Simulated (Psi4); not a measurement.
# revPBE/6-31G(d) (spherical functions) run of C2H3Cl2F (1,1-dichloro-1-fluoroethane)

Aim: the vertical ionisation energy of C2H3Cl2F (1,1-dichloro-1-fluoroethane) at revPBE/6-31G* (spherical functions), from 2 runs. 

The calculation is run with Psi4 1.11.

15 further runs of the same task are left out: 15 that didn't finish.

### Step 1. Starting point

C2H3Cl2F has 8 atoms, charge 0, and is taken as a singlet. SMILES: `CC(F)(Cl)Cl`. The shape is that of a PBE0-D4/def2-TZVP optimisation.

Bond lengths: C1–C2 1.502 Å, C2–F3 1.348 Å, C2–Cl4 1.776 Å, C2–Cl5 1.776 Å, C1–H6 1.091 Å, C1–H7 1.091 Å, C1–H8 1.088 Å. Some angles: C1–C2–F3 110.1°, C1–C2–Cl4 111.1°, C1–C2–Cl5 111.1°, F3–C2–Cl4 107.6°, F3–C2–Cl5 107.6°, Cl4–C2–Cl5 109.3°, C2–C1–H6 108.9°, C2–C1–H7 108.9°, C2–C1–H8 110.1°, H6–C1–H7 109.8°.

### Step 2. A single-point energy at revPBE/6-31G(d) (spherical functions)

Input file calc.inp:

```
memory 1600 MB

molecule system {
  0 1
  C     -0.133500    -0.505900     0.646300
  C      0.199400     0.391300    -0.511300
  F      1.523600     0.643200    -0.537400
  Cl    -0.232400    -0.372700    -2.055900
  Cl    -0.641100     1.950200    -0.373000
  H      0.163400    -0.011800     1.572000
  H      0.414900    -1.442000     0.535900
  H     -1.202100    -0.709300     0.667600
  symmetry c1
}

set basis 6-31G*
set reference rks
set puream true
set e_convergence 1e-09
set d_convergence 1e-08
set scf_type pk
set dft_radial_points 99
set dft_spherical_points 590

e, wfn = energy('revpbe', return_wfn=True)
oeprop(wfn, 'DIPOLE', 'LOWDIN_CHARGES', 'MULLIKEN_CHARGES', title='REVPBE')
```

Launch:

```console
$ psi4 -i calc.inp -o calc.out -n 1
```

calc.out:

```text
[...]
  Running in c1 symmetry.
[...]
  Nuclear repulsion =  300.005224811808034
[...]
  Multiplicity = 1
[...]
  Nalpha       = 29
  Nbeta        = 29
[...]
    Number of basis functions: 84
[...]
   @RKS iter   1: -1097.79530158941702    4.16070e-02   7.27424e-03 DIIS/ADIIS
[...]
   @RKS iter  12: -1097.98343417180877   -4.54747e-13   2.01640e-09 DIIS
[...]
    Orbital Energies [Eh]
    ---------------------
    Doubly Occupied:
       1A   -100.681143     2A   -100.681124     3A    -24.309331
       4A    -10.101808     5A     -9.925864     6A     -9.185775
       7A     -9.185724     8A     -7.005651     9A     -7.005633
      10A     -6.993526    11A     -6.993515    12A     -6.993347
      13A     -6.993340    14A     -1.149133    15A     -0.833424
      16A     -0.762106    17A     -0.695320    18A     -0.568197
      19A     -0.480616    20A     -0.468232    21A     -0.451898
      22A     -0.382573    23A     -0.382250    24A     -0.338408
      25A     -0.337855    26A     -0.298652    27A     -0.284124
      28A     -0.278019    29A     -0.266143
[...]
  @RKS Final Energy: -1097.98343417180877
   => Energetics <=
    Nuclear Repulsion Energy =            300.0052248118080342
    One-Electron Energy =               -2111.7170546692696007
    Two-Electron Energy =                 792.4841190223983176
    DFT Exchange-Correlation Energy =     -78.7557233367455751
    Empirical Dispersion Energy =           0.0000000000000000
    VV10 Nonlocal Energy =                  0.0000000000000000
    Total Energy =                      -1097.9834341718087671
[...]
 Multipole Moments:
 ------------------------------------------------------------------------------------
     Multipole            Electronic (a.u.)      Nuclear  (a.u.)        Total (a.u.)
 ------------------------------------------------------------------------------------
 L = 1.  Multiply by 2.5417464519 to convert [e a0] to [Debye]
 Dipole X            :          1.1303042           -1.2219839           -0.0916797
 Dipole Y            :          3.6322087           -4.0997213           -0.4675126
 Dipole Z            :         -4.7390940            5.3622794            0.6231854
 Magnitude           :                                                    0.7844318
[...]
  Mulliken Charges: (a.u.)
   Center  Symbol    Alpha    Beta     Spin     Total
       1     C     3.24445  3.24445  0.00000 -0.48890
       2     C     2.95638  2.95638  0.00000  0.08723
       3     F     4.61706  4.61706  0.00000 -0.23411
       4    CL     8.49311  8.49311  0.00000  0.01379
       5    CL     8.49309  8.49309  0.00000  0.01382
       6     H     0.39836  0.39836  0.00000  0.20328
       7     H     0.39836  0.39836  0.00000  0.20328
       8     H     0.39920  0.39920  0.00000  0.20161
   Total alpha = 29.00000, Total beta = 29.00000, Total charge = -0.00000
[...]
```

Run time: 13 s. Hardware: 1 thread of Intel Xeon 6975P-C (Granite Rapids), shared host; peak memory 0.77 GiB.

### Step 3. The doublet cation: energy and forces at U-revPBE/6-31G(d) (spherical functions)

Input file c2h3cl2f.json:

```json
{
 "schema_name": "qcschema_input",
 "schema_version": 1,
 "molecule": {
  "schema_name": "qcschema_molecule",
  "schema_version": 2,
  "symbols": ["C", "C", "F", "Cl", "Cl", "H", "H", "H"],
  "geometry": [-0.25227844, -0.95601245, 1.22132999, 0.37681139, 0.73944983, -0.96621697, 2.87918672, 1.21547184, -1.01553882, -0.43917235, -0.70430093, -3.88508794, -1.21150342, 3.68534389, -0.70486784, 0.30878125, -0.02229877, 2.97064947, 0.78404737, -2.72498507, 1.01270423, -2.27163977, -1.34038274, 1.26158116],
  "molecular_charge": 1,
  "molecular_multiplicity": 2,
  "fix_symmetry": "c1"
 },
 "driver": "gradient",
 "model": {
  "method": "revpbe",
  "basis": "6-31G*"
 },
 "keywords": {
  "reference": "uks",
  "puream": true,
  "e_convergence": 1e-09,
  "d_convergence": 1e-08,
  "scf_type": "pk",
  "dft_radial_points": 99,
  "dft_spherical_points": 590,
  "maxiter": 100
 }
}
```

Launch:

```console
$ psi4 --qcschema c2h3cl2f.json -n 1 --memory 1600MB
```

stdout:

```text
[...]
  Running in c1 symmetry.
[...]
  Nuclear repulsion =  300.005224920143007
[...]
  Multiplicity = 2
[...]
  Nalpha       = 29
  Nbeta        = 28
[...]
    Number of basis functions: 84
[...]
   @UKS iter   1: -1097.41130590065109    4.25603e-01   7.16004e-03 ADIIS/DIIS
[...]
   @UKS iter  16: -1097.59114608215668   -2.27374e-12   6.07287e-09 DIIS
[...]
   @S^2 Observed:                7.515306524E-01
[...]
    Orbital Energies [Eh]
    ---------------------
    Alpha Occupied:
       1A   -100.973434     2A   -100.973415     3A    -24.534507
       4A    -10.335178     5A    -10.122876     6A     -9.475203
       7A     -9.475153     8A     -7.293565     9A     -7.293536
      10A     -7.290647    11A     -7.290631    12A     -7.279388
      13A     -7.279380    14A     -1.371661    15A     -1.097876
      16A     -1.038395    17A     -0.913199    18A     -0.796053
      19A     -0.716932    20A     -0.710286    21A     -0.666145
      22A     -0.599623    23A     -0.592398    24A     -0.581179
      25A     -0.572656    26A     -0.549947    27A     -0.538847
      28A     -0.532403    29A     -0.531343
    Alpha Virtual:
[...]
  @UKS Final Energy: -1097.59114608215668
   => Energetics <=
    Nuclear Repulsion Energy =            300.0052249201430072
    One-Electron Energy =               -2097.0961320747082937
    Two-Electron Energy =                 777.8875725943366888
    DFT Exchange-Correlation Energy =     -78.3878115219281568
    Empirical Dispersion Energy =           0.0000000000000000
    VV10 Nonlocal Energy =                  0.0000000000000000
    Total Energy =                      -1097.5911460821566834
[...]
 Multipole Moments:
 ------------------------------------------------------------------------------------
     Multipole            Electronic (a.u.)      Nuclear  (a.u.)        Total (a.u.)
 ------------------------------------------------------------------------------------
 L = 1.  Multiply by 2.5417464519 to convert [e a0] to [Debye]
 Dipole X            :          0.6681944           -1.2219839           -0.5537895
 Dipole Y            :          3.6979993           -4.0997213           -0.4017220
 Dipole Z            :         -4.9422683            5.3622794            0.4200111
 Magnitude           :                                                    0.8027906
[...]
  -Total Gradient:
     Atom            X                  Y                   Z
    ------   -----------------  -----------------  -----------------
       1        0.010533200380    -0.001957126047     0.005269255551
       2       -0.028289473006     0.016405413012    -0.029501079188
       3       -0.004203061256    -0.004233280613     0.004826957373
       4        0.011371206024    -0.003330037539     0.020941227581
       5        0.013605572474    -0.015994949453     0.011778202737
       6       -0.004696515662    -0.002671464570    -0.009236376879
       7       -0.006630150539     0.008299491959    -0.001284551743
       8        0.008298900621     0.003479756278    -0.002793121531
[...]
```

The result, in JSON:

```text
{
 "driver": "gradient",
 "model": {
  "method": "revpbe",
  "basis": "6-31G*"
 },
 "success": true,
 "return_result": [0.010533200379731798, -0.0019571260466795387, 0.005269255551294965, -0.028289473006204338, 0.01640541301164152, -0.02950107918848279, -0.004203061256199014, -0.004233280613496829, 0.004826957372556978, 0.011371206023833756, -0.0033300375386279, 0.020941227581059402, 0.013605572474070168, -0.015994949453449925, 0.011778202737368695, -0.004696515662341742, -0.002671464569613355, -0.009236376879004332, -0.006630150538995128, 0.00829949195893892, -0.001284551742716123, 0.00829890062088659, 0.003479756278434311, -0.002793121530679719],
 "properties": {
  "calcinfo_nbasis": 84,
  "calcinfo_nmo": 84,
  "calcinfo_nalpha": 29,
  "calcinfo_nbeta": 28,
  "calcinfo_natom": 8,
  "nuclear_repulsion_energy": 300.005224920143,
  "return_energy": -1097.5911460821567,
  "return_gradient": [0.010533200379731798, -0.0019571260466795387, 0.005269255551294965, -0.028289473006204338, 0.01640541301164152, -0.02950107918848279, -0.004203061256199014, -0.004233280613496829, 0.004826957372556978, 0.011371206023833756, -0.0033300375386279, 0.020941227581059402, 0.013605572474070168, -0.015994949453449925, 0.011778202737368695, -0.004696515662341742, -0.002671464569613355, -0.009236376879004332, -0.006630150538995128, 0.00829949195893892, -0.001284551742716123, 0.00829890062088659, 0.003479756278434311, -0.002793121530679719],
  "scf_one_electron_energy": -2097.0961320747083,
  "scf_two_electron_energy": 777.8875725943367,
  "scf_xc_energy": -78.38781152192816,
  "scf_dipole_moment": [-0.5537895151494776, -0.4017220089292648, 0.4200111107592486],
  "scf_total_energy": -1097.5911460821567,
  "scf_total_gradient": [0.010533200379731798, -0.0019571260466795387, 0.005269255551294965, -0.028289473006204338, 0.01640541301164152, -0.02950107918848279, -0.004203061256199014, -0.004233280613496829, 0.004826957372556978, 0.011371206023833756, -0.0033300375386279, 0.020941227581059402, 0.013605572474070168, -0.015994949453449925, 0.011778202737368695, -0.004696515662341742, -0.002671464569613355, -0.009236376879004332, -0.006630150538995128, 0.00829949195893892, -0.001284551742716123, 0.00829890062088659, 0.003479756278434311, -0.002793121530679719],
  "scf_iterations": 16
 }
}
```

Wall time 29 s (1 thread of Intel Xeon 6975P-C (Granite Rapids), shared host); peak memory 0.77 GiB.

### Step 4. What came out

At revPBE/6-31G* (spherical functions):

```
                                          quantity           value
                    singlet C2H3Cl2F: total energy  -1097.98343 Eh
                   singlet C2H3Cl2F: dipole moment          1.99 D
                     singlet C2H3Cl2F: HOMO energy        -7.24 eV
                     singlet C2H3Cl2F: LUMO energy        -1.06 eV
                   singlet C2H3Cl2F: HOMO–LUMO gap         6.19 eV
                      doublet cation: total energy  -1097.59115 Eh
doublet cation: HOMO energy (highest over α and β)       -14.26 eV
 doublet cation: LUMO energy (lowest over α and β)       -14.06 eV
                              doublet cation: ⟨S²⟩           0.752
          doublet cation: largest force on an atom      2.265 eV/Å
vertical ionisation energy (to the doublet cation)       10.675 eV
```

What this shows: The vertical ionisation energy comes to 10.67 eV (1030 kJ/mol). −ε(HOMO) before ionisation, 7.24 eV, is 3.43 eV below this ionisation energy.
